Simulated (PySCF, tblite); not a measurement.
# C3H4O2: deprotonation, NMR shifts, electronic excitations

What do calculations give for the deprotonation, NMR shifts, electronic excitations of C3H4O2 (`O=CCC=O`)?

Programs: tblite 0.8.0 and PySCF 2.14.0, with routines of our own; each step states its level. All values are computed. Atoms count from 0.

### Step 1. The starting structure

9 atoms, charge 0, multiplicity 1; geometry from: start built from the parent or by distance geometry.

### Step 2. Relaxing the molecule with GFN2-xTB

The job: settings as JSON, then the geometry in Å.

```
{"job": {"kind": "relax", "xc": "GFN2-xTB", "basis": "xTB"}, "charge": 0, "multiplicity": 1}
O      2.223400    -0.620300    -0.467600
C      1.168600    -0.444900     0.168500
C      0.105200     0.469600    -0.234700
C     -1.288300    -0.039300     0.008800
O     -1.519500    -1.066700     0.699000
H      1.051700    -0.927000     1.173700
H      0.179800     0.670400    -1.322800
H      0.210600     1.429200     0.309600
H     -2.104400     0.541200    -0.384800
```

Command:

```
OMP_NUM_THREADS=1 python redox_run.py task.json out
```

One launch serves the whole session: the jobs run in the order shown.

The log of the run:

```text
step      E/eV     max force
  0    -449.67047    4.814
  1    -449.68212    6.152
  2    -449.95515    1.078
  3    -449.96773    0.331
  4    -449.97143    0.294
  5    -449.97318    0.392
  6    -449.97452    0.145
  7    -449.97529    0.103
  8    -449.97593    0.145
  9    -449.97645    0.129
 10    -449.97664    0.061
 11    -449.97675    0.042
 12    -449.97688    0.077
 13    -449.97705    0.092
 14    -449.97718    0.065
 15    -449.97726    0.026
 16    -449.97733    0.043
 17    -449.97744    0.082
 18    -449.97765    0.128
 19    -449.97796    0.145
 20    -449.97832    0.109
 21    -449.97865    0.051
 22    -449.97886    0.051
 23    -449.97906    0.061
 24    -449.97939    0.060
 25    -449.97992    0.073
 26    -449.98054    0.125
 27    -449.98118    0.092
 28    -449.98178    0.114
 29    -449.98207    0.099
 30    -449.98254    0.069
 31    -449.98306    0.137
 32    -449.98360    0.142
 33    -449.98427    0.129
 34    -449.98490    0.089
 35    -449.98539    0.164
 36    -449.98566    0.132
 37    -449.98626    0.072
 38    -449.98677    0.105
 39    -449.98736    0.111
 40    -449.98770    0.068
 41    -449.98799    0.085
 42    -449.98807    0.072
 43    -449.98821    0.032
 44    -449.98825    0.032
 45    -449.98835    0.018
 46    -449.98838    0.018
 47    -449.98844    0.021
 48    -449.98849    0.022
 49    -449.98857    0.026
 50    -449.98867    0.030
 51    -449.98881    0.032
 52    -449.98894    0.035
 53    -449.98898    0.083
 54    -449.98912    0.030
 55    -449.98920    0.028
 56    -449.98933    0.033
 57    -449.98949    0.043
 58    -449.98980    0.059
 59    -449.99016    0.058
 60    -449.99082    0.063
 61    -449.99117    0.049
 62    -449.99023    0.298
 63    -449.99150    0.069
 64    -449.99170    0.056
 65    -449.99208    0.106
 66    -449.99238    0.130
 67    -449.99299    0.039
 68    -449.99333    0.092
 69    -449.99347    0.041
 70    -449.99359    0.061
 71    -449.99364    0.056
 72    -449.99376    0.034
 73    -449.99382    0.060
 74    -449.99386    0.015
 75    -449.99388    0.030
 76    -449.99388    0.015
 77    -449.99389    0.010
 78    -449.99389    0.006
```

Relaxation path: (not every step is listed)

```tsv
step	energy from step 0 (eV)	largest force (eV/Å)
0	0.0000	4.8142
1	-0.0116	6.1521
2	-0.2847	1.0782
3	-0.2973	0.3314
4	-0.3010	0.2935
5	-0.3027	0.3921
6	-0.3040	0.1447
7	-0.3048	0.1033
8	-0.3055	0.1445
14	-0.3067	0.0652
20	-0.3078	0.1085
26	-0.3101	0.1249
32	-0.3131	0.1421
38	-0.3163	0.1051
44	-0.3178	0.0316
50	-0.3182	0.0301
56	-0.3189	0.0335
62	-0.3198	0.2983
68	-0.3229	0.0923
73	-0.3234	0.0601
74	-0.3234	0.0147
75	-0.3234	0.0296
76	-0.3234	0.0147
77	-0.3234	0.0098
78	-0.3234	0.0058
```

Close pairs (by a distance rule), those that changed most:

```tsv
bond	before (Å)	after (Å)	change (Å)
C3–O4	1.259	1.196	-0.063
C1–C2	1.459	1.514	+0.055
O0–C1	1.244	1.194	-0.050
C3–H8	1.076	1.105	+0.028
C2–H6	1.109	1.088	-0.020
C1–H5	1.121	1.104	-0.017
C2–H7	1.108	1.092	-0.016
C2–C3	1.503	1.510	+0.007
```

The final coordinates are the input of the step that follows.

### Step 3. Infrared spectrum with GFN2-xTB

The job: settings as JSON, then the geometry in Å.

```
{"job": {"kind": "ir", "xc": "GFN2-xTB", "basis": "xTB"}, "charge": 0, "multiplicity": 1}
O      1.987785    -0.765426    -0.740854
C      1.165180    -0.467093     0.071272
C      0.095755     0.583950    -0.138457
C     -1.251246    -0.079422     0.020932
O     -1.671067    -0.513093     1.053295
H      1.102636    -0.952339     1.060833
H      0.207087     1.047935    -1.116796
H      0.215321     1.320465     0.659017
H     -1.824328    -0.162989    -0.919603
```

The log of the run:

```text
mode    cm-1     km/mol
  1      28.2     13.71
  2      86.2     14.61
  3     260.2     10.18
  4     472.9     11.76
  5     547.2     12.28
  6     833.6     39.30
  7     855.7      9.22
  8     973.1     24.50
  9    1006.5     20.07
 10    1049.1    156.35
 11    1102.0     31.27
 12    1223.8     66.87
 13    1355.4     17.87
 14    1364.3     36.11
 15    1417.9     12.37
 16    1770.0    613.96
 17    1814.6    104.57
 18    2796.1     83.64
 19    2811.7     83.18
 20    2978.0      0.83
 21    3032.1     10.74
ZPE 166.153  H(298)-E 183.576  G(298)-E 89.733 kJ/mol  S 314.75 J/(mol K)
```

Which atoms move in the most intense modes:

```tsv
cm⁻¹	km/mol	atoms
834	39.3	H5 26 %, H8 25 %, C3 17 %, H7 14 %
1049	156.3	C2 34 %, C1 30 %, H6 14 %, C3 11 %
1224	66.9	H6 59 %, C2 25 %
1364	36.1	H8 76 %
1770	614.0	C3 38 %, O4 27 %, C1 19 %, O0 14 %
1815	104.6	C1 39 %, O0 26 %, C3 20 %, O4 13 %
2796	83.6	H8 93 %
2812	83.2	H5 93 %
```

### Step 4. Geometry optimisation at PBE0-D3(BJ)/def2-SVP

Settings changed since step 3:

```diff
@@ -1,2 +1,2 @@
-{"job": {"kind": "ir", "xc": "GFN2-xTB", "basis": "xTB"}, "charge": 0, "multiplicity": 1}
+{"job": {"xc": "PBE0", "basis": "def2-SVP", "d3": "d3bj", "grid": 1, "kind": "geom"}, "charge": 0, "multiplicity": 1}
 O      1.987785    -0.765426    -0.740854
```

The log of the run:

```text
step   0  E = -266.64666420  max force = 0.008180
step   1  E = -266.64752404  max force = 0.002707
step   2  E = -266.64764395  max force = 0.000732
step   3  E = -266.64792068  max force = 0.005373
step   4  E = -266.64805933  max force = 0.002677
step   5  E = -266.64821726  max force = 0.000726
step   6  E = -266.64843990  max force = 0.001814
step   7  E = -266.64849843  max force = 0.003077
step   8  E = -266.64856396  max force = 0.001034
step   9  E = -266.64859122  max force = 0.001120
step  10  E = -266.64858404  max force = 0.000969
step  11  E = -266.64860417  max force = 0.000556
step  12  E = -266.64860720  max force = 0.000178
optimisation converged
```

Wall time 33 s (1 thread of Arm Neoverse V1, shared host).

Along the way:

```tsv
step	energy from step 0 (eV)	largest force component (eV/Å)
0	0.0000	0.4206
1	-0.0234	0.1392
2	-0.0267	0.0376
3	-0.0342	0.2763
4	-0.0380	0.1377
5	-0.0423	0.0373
6	-0.0483	0.0933
7	-0.0499	0.1582
8	-0.0517	0.0532
9	-0.0524	0.0576
10	-0.0522	0.0498
11	-0.0528	0.0286
12	-0.0529	0.0092
```

Close pairs (by a distance rule), those that changed most:

```tsv
bond	before (Å)	after (Å)	change (Å)
C2–H7	1.092	1.108	+0.016
C3–H8	1.105	1.121	+0.016
C2–H6	1.088	1.102	+0.014
C1–H5	1.104	1.117	+0.013
O0–C1	1.194	1.200	+0.007
C3–O4	1.196	1.201	+0.005
C1–C2	1.514	1.510	-0.004
C2–C3	1.510	1.507	-0.003
```

The end geometry stands in the next job.

```tsv
at the end point	value
point group (found at 0.08 Å tolerance)	C1
rotational constants (GHz, main isotopes)	15.927, 2.978, 2.603
dipole moment (D)	2.86
```

### Step 5. Harmonic vibrations (C3H4O2): PBE0-D3(BJ)/def2-SVP

The job: settings as JSON, then the geometry in Å.

```
{"job": {"xc": "PBE0", "basis": "def2-SVP", "d3": "d3bj", "grid": 2, "kind": "hessian"}, "charge": 0, "multiplicity": 1}
O      2.223913    -0.740571    -0.186182
C      1.177540    -0.461487     0.331868
C      0.125128     0.386535    -0.340489
C     -1.296794     0.018178    -0.005597
O     -1.611943    -0.771403     0.842290
H      0.922223    -0.805517     1.363114
H      0.286276     0.393525    -1.430891
H      0.270819     1.435793    -0.014692
H     -2.073235     0.552926    -0.611524
```

The log of the run:

```text
coarse grid: 7912 points
cycle   1  E = -266.3764541966  dE =  7.740e-01  |g| = 1.031e+00  |ddm| = 3.187e+00
cycle   2  E = -265.5497137959  dE =  8.267e-01  |g| = 2.273e+00  |ddm| = 4.512e+00
cycle   3  E = -266.5954295181  dE = -1.046e+00  |g| = 1.059e-01  |ddm| = 3.485e+00
cycle   4  E = -266.5972989142  dE = -1.869e-03  |g| = 6.710e-02  |ddm| = 1.788e-01
cycle   5  E = -266.5983723753  dE = -1.073e-03  |g| = 1.204e-02  |ddm| = 6.761e-02
cycle   6  E = -266.5983922254  dE = -1.985e-05  |g| = 7.354e-03  |ddm| = 1.489e-02
cycle   7  E = -266.5984021786  dE = -9.953e-06  |g| = 1.884e-03  |ddm| = 8.073e-03
final grid: 77528 points
cycle   8  E = -266.6485913783  dE =  1.436e-05  |g| = 1.466e-02  |ddm| = 2.047e-02
cycle   9  E = -266.6484517565  dE =  1.396e-04  |g| = 3.045e-02  |ddm| = 4.118e-02
cycle  10  E = -266.6486331763  dE = -1.814e-04  |g| = 6.206e-04  |ddm| = 2.899e-02
cycle  11  E = -266.6486332644  dE = -8.815e-08  |g| = 1.247e-04  |ddm| = 7.612e-04
cycle  12  E = -266.6486332674  dE = -2.996e-09  |g| = 6.571e-05  |ddm| = 1.582e-04
cycle  13  E = -266.6486332682  dE = -7.672e-10  |g| = 2.080e-05  |ddm| = 7.790e-05
cycle  14  E = -266.6486332683  dE = -9.140e-11  |g| = 3.367e-06  |ddm| = 2.485e-05
converged SCF energy = -266.6486332683

mode    cm-1
  1      39.4
  2     101.2
  3     224.6
  4     466.6
  5     614.8
  6     713.4
  7     863.4
  8     932.5
  9    1081.2
 10    1096.2
 11    1201.5
 12    1316.6
 13    1373.2
 14    1413.7
 15    1426.9
 16    1883.0
 17    1894.3
 18    2926.3
 19    2976.6
 20    3042.4
 21    3124.9
ZPE 171.741  H(298)-E 189.100  G(298)-E 95.510 kJ/mol  S 313.90 J/(mol K)
```

Run time: 2.8 min. Hardware: 1 thread of Arm Neoverse V1, shared host; peak memory 1.3 GiB.

Zero-point energy 171.74 kJ/mol (xTB gave 166.15).

### Step 6. Single point (C₃H₄O₂): wB97X-D3(BJ)/ma-def2-TZVP

Geometry: PBE0-D3(BJ)/def2-SVP.

Settings changed since step 5:

```diff
@@ -1,2 +1,2 @@
-{"job": {"xc": "PBE0", "basis": "def2-SVP", "d3": "d3bj", "grid": 2, "kind": "hessian"}, "charge": 0, "multiplicity": 1}
+{"job": {"kind": "sp", "xc": "wB97X", "basis": "ma-def2-TZVP", "d3": "d3bj", "grid": 2}, "charge": 0, "multiplicity": 1}
 O      2.223913    -0.740571    -0.186182
```

The log of the run:

```text
coarse grid: 7912 points
cycle   1  E = -267.0711872181  dE =  9.265e-01  |g| = 1.122e+00  |ddm| = 2.196e+00
cycle   2  E = -266.7986189939  dE =  2.726e-01  |g| = 1.750e+00  |ddm| = 1.733e+00
cycle   3  E = -267.3320072994  dE = -5.334e-01  |g| = 6.316e-02  |ddm| = 1.010e+00
cycle   4  E = -267.3329871626  dE = -9.799e-04  |g| = 3.044e-02  |ddm| = 8.154e-02
cycle   5  E = -267.3332353905  dE = -2.482e-04  |g| = 9.636e-03  |ddm| = 3.418e-02
cycle   6  E = -267.3332691306  dE = -3.374e-05  |g| = 2.466e-03  |ddm| = 1.613e-02
cycle   7  E = -267.3332728093  dE = -3.679e-06  |g| = 5.716e-04  |ddm| = 7.762e-03
final grid: 77528 points
cycle   8  E = -267.3297881675  dE = -2.973e-05  |g| = 6.146e-03  |ddm| = 3.318e-02
cycle   9  E = -267.3297832190  dE =  4.949e-06  |g| = 8.191e-03  |ddm| = 6.760e-03
cycle  10  E = -267.3297942101  dE = -1.099e-05  |g| = 2.627e-04  |ddm| = 4.065e-03
cycle  11  E = -267.3297942322  dE = -2.212e-08  |g| = 7.041e-05  |ddm| = 3.949e-04
cycle  12  E = -267.3297942348  dE = -2.614e-09  |g| = 3.412e-05  |ddm| = 1.061e-04
converged SCF energy = -267.3297942348
```

Wall time 13 s (1 thread of Arm Neoverse V1, shared host); peak memory 0.62 GiB.

Orbitals, density, ELF and potential are computed afterwards from the orbital file.

Frontier orbitals at wB97X/ma-def2-TZVP, with the share of their density that lies nearest to each atom:

```tsv
orbital	energy (eV)	lies on
HOMO	-10.07	O0 43 %; O4 21 %; C2 10 %
LUMO	0.89	C3 21 %; H8 17 %; O4 15 %
```

ELF in a plane through or near 6 of the atoms.

Values, 10 rows by 14 columns:
```
0.00 0.00 0.00 0.00 0.00 0.00 0.00 0.00 0.00 0.00 0.00 0.00 0.00 0.00
0.00 0.00 0.00 0.00 0.00 0.00 0.00 0.00 0.00 0.00 0.00 0.00 0.00 0.00
0.00 0.00 0.00 0.00 0.00 0.01 0.25 0.36 0.06 0.00 0.00 0.00 0.00 0.00
0.00 0.00 0.05 0.34 0.25 0.02 0.61 0.76 0.16 0.04 0.70 0.23 0.00 0.00
0.00 0.01 0.34 0.71 0.71 0.37 0.53 0.26 0.60 0.87 1.00 0.96 0.03 0.00
0.00 0.04 0.56 0.80 0.79 0.41 0.89 0.73 0.46 0.64 0.93 0.66 0.01 0.00
0.00 0.01 0.18 0.11 0.38 0.99 0.52 0.09 0.76 0.76 0.17 0.00 0.00 0.00
0.00 0.00 0.00 0.00 0.73 0.99 0.26 0.52 0.89 0.88 0.69 0.09 0.00 0.00
0.00 0.00 0.00 0.00 0.03 0.15 0.00 0.12 0.36 0.32 0.15 0.00 0.00 0.00
0.00 0.00 0.00 0.00 0.00 0.00 0.00 0.00 0.00 0.00 0.00 0.00 0.00 0.00
```
The map spans 9.8 Å across and 8.2 Å up, centred on the molecule. Atoms in the plane (x, y in Å): C1 (-1.3, -0.3), C2 (0.0, 0.5), C3 (1.3, -0.3), O4 (1.3, -1.5), H5 (-1.2, -1.3), H8 (2.2, 0.3).

log10 of the density (e/Å³) in the same plane.

Ten even steps from '0' (-4.0) to '9' (1.5):
```
0000000000000000000000000000
0000000000000000000000000000
0000000000011111100000000000
0000000011122322211000000000
0000112222234444322111000000
0001223333345555433222110000
0012334444456666544443321000
0022445665567777655554331100
0123456776667887666765432100
0123567777777777777766432100
0123557777977777787765432100
0123456677876666787654321000
0012344567776556787654320000
0011233456765556888754320000
0000112345554456787654320000
0000001234443345666543210000
0000000122322334444432110000
0000000011111122333221000000
0000000000000011111110000000
0000000000000000000000000000
```
The map spans 9.8 Å across and 8.2 Å up, centred on the molecule. Atoms in the plane (x, y in Å): C1 (-1.3, -0.3), C2 (0.0, 0.5), C3 (1.3, -0.3), O4 (1.3, -1.5), H5 (-1.2, -1.3), H8 (2.2, 0.3).

On the surface of density 0.002 e/bohr³ the electrostatic potential runs from -1.44 V near O0 to 1.66 V near H7.

### Step 7. Optimising the geometry with GFN2-xTB

This step treats C3H3O2−, `O=C/C=C/[O-]`.

The job: settings as JSON, then the geometry in Å.

```
{"job": {"kind": "relax", "xc": "GFN2-xTB", "basis": "xTB"}, "charge": -1, "multiplicity": 1}
O      2.240200    -0.746700    -0.191500
C      1.166800    -0.452800     0.308900
C      0.142600     0.378900    -0.337300
C     -1.299300     0.032800    -0.026200
O     -1.615200    -0.775200     0.853600
H      0.911200    -0.807200     1.354300
H      0.271200     1.441600    -0.025700
H     -2.061800     0.561900    -0.606500
```

The log of the run:

```text
step      E/eV     max force
  0    -440.88721    3.827
  1    -441.15201    1.645
  2    -441.30325    1.671
  3    -441.50716    2.326
  4    -441.92713    3.429
  5    -442.14754    1.980
  6    -442.28304    1.600
  7    -442.37051    0.936
  8    -442.45241    0.766
  9    -442.48857    0.544
 10    -442.51699    0.508
 11    -442.54556    0.611
 12    -442.57720    0.624
 13    -442.61278    0.630
 14    -442.64407    0.553
 15    -442.67592    0.802
 16    -442.71105    0.800
 17    -442.73652    0.533
 18    -442.74508    0.363
 19    -442.74728    0.214
 20    -442.74924    0.176
 21    -442.75091    0.152
 22    -442.75178    0.101
 23    -442.75235    0.070
 24    -442.75268    0.060
 25    -442.75293    0.063
 26    -442.75307    0.046
 27    -442.75319    0.046
 28    -442.75333    0.055
 29    -442.75352    0.052
 30    -442.75371    0.062
 31    -442.75385    0.045
 32    -442.75393    0.029
 33    -442.75401    0.027
 34    -442.75408    0.027
 35    -442.75414    0.028
 36    -442.75418    0.021
 37    -442.75420    0.010
```

The steps of the relaxation: (not every step is listed)

```tsv
step	energy from step 0 (eV)	largest force (eV/Å)
0	0.0000	3.8266
1	-0.2648	1.6451
2	-0.4160	1.6711
3	-0.6200	2.3264
4	-1.0399	3.4286
5	-1.2603	1.9801
6	-1.3958	1.6005
7	-1.4833	0.9364
8	-1.5652	0.7659
10	-1.6298	0.5083
12	-1.6900	0.6242
14	-1.7569	0.5528
16	-1.8238	0.7999
18	-1.8579	0.3629
20	-1.8620	0.1756
22	-1.8646	0.1007
24	-1.8655	0.0601
26	-1.8659	0.0456
28	-1.8661	0.0549
30	-1.8665	0.0625
32	-1.8667	0.0288
33	-1.8668	0.0266
34	-1.8669	0.0271
35	-1.8669	0.0278
36	-1.8670	0.0207
37	-1.8670	0.0103
```

Distances of close pairs at the start and the end, largest changes first:

```tsv
bond	before (Å)	after (Å)	change (Å)
C2–C3	1.515	1.395	-0.120
C1–C2	1.469	1.397	-0.072
C3–H7	1.095	1.128	+0.034
C2–H6	1.115	1.084	-0.031
O0–C1	1.220	1.241	+0.020
C1–H5	1.133	1.113	-0.020
C3–O4	1.236	1.238	+0.003
```

The final coordinates are the input of the step that follows.

### Step 8. Vibrational analysis with GFN2-xTB

The job: settings as JSON, then the geometry in Å.

```
{"job": {"kind": "ir", "xc": "GFN2-xTB", "basis": "xTB"}, "charge": -1, "multiplicity": 1}
O      2.359482    -0.253497     0.182559
C      1.145034    -0.418538     0.374870
C      0.086420     0.341520    -0.128829
C     -1.253231     0.071560     0.149891
O     -1.749774    -0.825665     0.844315
H      0.817447    -1.263153     1.021824
H      0.313769     1.184855    -0.771052
H     -1.963382     0.796195    -0.343919
```

The log of the run:

```text
mode    cm-1     km/mol
  1     196.8      8.05
  2     211.7     11.05
  3     311.6     12.89
  4     474.0      7.24
  5     735.5     38.37
  6     772.4     19.76
  7     895.8     24.26
  8     958.3      0.08
  9    1086.1      1.93
 10    1223.8     66.71
 11    1353.8     30.07
 12    1421.0     13.43
 13    1441.9     36.51
 14    1648.4   1472.18
 15    1685.2    168.82
 16    2503.8    492.13
 17    2687.9    218.68
 18    3021.2    136.67
ZPE 135.352  H(298)-E 150.811  G(298)-E 62.164 kJ/mol  S 297.32 J/(mol K)
```

The strongest bands and the atoms that carry them (share of the mass-weighted mode):

```tsv
cm⁻¹	km/mol	atoms
736	38.4	C3 50 %, C2 17 %, O0 13 %
1224	66.7	H6 54 %, C1 30 %, C2 11 %
1442	36.5	C2 34 %, O0 18 %, H5 15 %, H6 10 %
1648	1472.2	C1 36 %, C3 26 %, C2 15 %, O0 11 %
1685	168.8	C3 40 %, C1 27 %, O4 14 %, O0 11 %
2504	492.1	H7 94 %
2688	218.7	H5 94 %
3021	136.7	H6 93 %
```

### Step 9. Geometry optimisation at PBE0-D3(BJ)/def2-SVP

This step treats C₃H₃O₂−, `O=C/C=C/[O-]`.

Settings changed since step 8:

```diff
@@ -1,2 +1,2 @@
-{"job": {"kind": "ir", "xc": "GFN2-xTB", "basis": "xTB"}, "charge": -1, "multiplicity": 1}
+{"job": {"xc": "PBE0", "basis": "def2-SVP", "d3": "d3bj", "grid": 1, "kind": "geom"}, "charge": -1, "multiplicity": 1}
 O      2.359482    -0.253497     0.182559
```

The log of the run:

```text
step   0  E = -266.09820237  max force = 0.018448
step   1  E = -266.09913811  max force = 0.001604
step   2  E = -266.09914428  max force = 0.000334
optimisation converged
```

Run time: 6.1 s. Hardware: 1 thread of Arm Neoverse V1, shared host.

Along the way:

```tsv
step	energy from step 0 (eV)	largest force component (eV/Å)
0	0.0000	0.9486
1	-0.0255	0.0825
2	-0.0256	0.0172
```

Close pairs (by a distance rule), those that changed most:

```tsv
bond	before (Å)	after (Å)	change (Å)
C2–C3	1.395	1.416	+0.021
C1–C2	1.397	1.416	+0.019
C1–H5	1.113	1.126	+0.013
C2–H6	1.084	1.097	+0.012
C3–H7	1.128	1.137	+0.009
O0–C1	1.241	1.237	-0.003
C3–O4	1.238	1.237	-0.002
```

The next job starts from the end point, and lists it.

```tsv
at the end point	value
point group (found at 0.08 Å tolerance)	Cs
rotational constants (GHz, main isotopes)	21.526, 2.792, 2.471
```

### Step 10. Harmonic vibrations (C₃H₃O₂−): PBE0-D3(BJ)/def2-SVP

The job: settings as JSON, then the geometry in Å.

```
{"job": {"xc": "PBE0", "basis": "def2-SVP", "d3": "d3bj", "grid": 2, "kind": "hessian"}, "charge": -1, "multiplicity": 1}
O      2.376510    -0.259613     0.220750
C      1.161649    -0.420331     0.390429
C      0.092082     0.347734    -0.130413
C     -1.268843     0.064311     0.137606
O     -1.769367    -0.837826     0.819644
H      0.802475    -1.271402     1.034678
H      0.332004     1.204465    -0.771480
H     -1.970938     0.800835    -0.370495
```

The log of the run:

```text
coarse grid: 7296 points
cycle   1  E = -265.8206724498  dE =  7.031e-01  |g| = 1.061e+00  |ddm| = 3.160e+00
cycle   2  E = -265.0943303668  dE =  7.263e-01  |g| = 2.167e+00  |ddm| = 4.952e+00
cycle   3  E = -266.0353041125  dE = -9.410e-01  |g| = 2.328e-01  |ddm| = 3.900e+00
cycle   4  E = -266.0478538041  dE = -1.255e-02  |g| = 9.575e-02  |ddm| = 3.835e-01
cycle   5  E = -266.0498560579  dE = -2.002e-03  |g| = 3.355e-02  |ddm| = 1.151e-01
cycle   6  E = -266.0500836457  dE = -2.276e-04  |g| = 1.215e-02  |ddm| = 5.042e-02
cycle   7  E = -266.0501133424  dE = -2.970e-05  |g| = 3.130e-03  |ddm| = 1.565e-02
cycle   8  E = -266.0501155925  dE = -2.250e-06  |g| = 4.321e-04  |ddm| = 4.725e-03
final grid: 72160 points
cycle   9  E = -266.0991504466  dE =  3.294e-06  |g| = 1.147e-02  |ddm| = 2.013e-02
cycle  10  E = -266.0990678009  dE =  8.265e-05  |g| = 2.322e-02  |ddm| = 3.700e-02
cycle  11  E = -266.0991765751  dE = -1.088e-04  |g| = 6.686e-04  |ddm| = 2.688e-02
cycle  12  E = -266.0991766855  dE = -1.103e-07  |g| = 1.268e-04  |ddm| = 1.010e-03
cycle  13  E = -266.0991766880  dE = -2.570e-09  |g| = 6.839e-05  |ddm| = 1.749e-04
cycle  14  E = -266.0991766889  dE = -8.989e-10  |g| = 2.386e-05  |ddm| = 9.443e-05
cycle  15  E = -266.0991766890  dE = -1.041e-10  |g| = 9.089e-06  |ddm| = 3.639e-05
cycle  16  E = -266.0991766891  dE = -1.933e-11  |g| = 5.811e-07  |ddm| = 1.260e-05
converged SCF energy = -266.0991766891

mode    cm-1
  1     213.2
  2     227.5
  3     330.1
  4     496.5
  5     775.0
  6     779.8
  7    1014.9
  8    1048.3
  9    1056.9
 10    1204.9
 11    1353.6
 12    1411.0
 13    1491.3
 14    1742.5
 15    1773.4
 16    2709.5
 17    2843.6
 18    3161.2
ZPE 141.358  H(298)-E 156.462  G(298)-E 68.447 kJ/mol  S 295.20 J/(mol K)
```

It took 2 min on 1 thread of Arm Neoverse V1, shared host; peak memory 1.3 GiB.

Zero-point energy 141.36 kJ/mol (xTB gave 135.35).

[end of part 1 of 3]
